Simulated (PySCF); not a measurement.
Isomers of C4H9NO, one GFN2-xTB conformer each. Single-point energies are computed at PBE0/def2-SVPD (PySCF, gas phase, no added dispersion term), electronic only.

| SMILES | GFN2-xTB relative energy (kcal/mol) |
| --- | --- |
| C1COCCN1 | 12.2 |
| CCNC(C)=O | 0.0 |

Conformers: `[CH2:1]1[CH2:2][O:3][CH2:4][CH2:5][NH:6]1` with N6–C1–C2–O3 -56°, C1–C2–O3–C4 57°, C2–O3–C4–C5 -57°, O3–C4–C5–N6 56°; `[CH3:1][CH2:2][NH:3][C:4]([CH3:5])=[O:6]` with C1–C2–N3–C4 -113°, C2–N3–C4–C5 177°.

What does PBE0/def2-SVPD give for the same structures?

```
   SMILES  PBE0/def2-SVPD E (Eh)  PBE0/def2-SVPD (kcal/mol)  GFN2-xTB (kcal/mol)  point group
CCNC(C)=O             -287.31815                        0.0                  0.0           C1
 C1COCCN1             -287.27589                       26.5                 12.2           Cs
```

Both levels put the same isomer lowest. As drawn, the lower has a C=O bond and a C(=O)–N unit, which the higher lacks.

Which frontier levels, dipoles and rotational constants go with these structures?

```csv
SMILES,"HOMO (eV, PBE0/def2-SVPD)",LUMO (eV),dipole (D),"A, B, C (MHz)"
CCNC(C)=O,-7.30,0.43,3.86,"7520, 2072, 1814"
C1COCCN1,-6.23,0.74,1.19,"4961, 4601, 2708"
```

Run times: of two timed runs behind this (TDDFT PBE0/def2-SVPD; inputs of 15 atoms), the shorter needed 22 s of wall time and the longer 28 s, on one thread (processor not recorded).
